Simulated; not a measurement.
Input:

Input:
```yaml
crystal:
  periodic: [false, false, false]
  atoms:
    - {symbol: C, position_ang: [1.53379673, 0.72178748, -0.05598659]}
    - {symbol: C, position_ang: [0.05413916, 0.71444552, -0.20590311]}
    - {symbol: S, position_ang: [-0.80245468, -0.74723182, 0.15829164]}
    - {symbol: H, position_ang: [-2.04112453, -0.30969112, -0.11921902]}
    - {symbol: H, position_ang: [-0.44898370, 1.46562804, -0.79670620]}
    - {symbol: H, position_ang: [1.90387340, 1.74551367, 0.02581078]}
    - {symbol: H, position_ang: [1.84946314, 0.17840682, 0.83876032]}
    - {symbol: H, position_ang: [2.04843123, 0.25845385, -0.90997389]}
basis:
  gaussian:
    orbitals: STO-3G
magnetization: {spin_polarized: true, initial_magnetization: 1}
correlation: {method: ccsd_t, electrons: outside_noble_gas}
```

Q: Which total energy does the run end on?

A: -471.00056 Eh (CCSD(T)/STO-3G). The basis has 24 functions.

It need not be the lowest isomer of its formula.
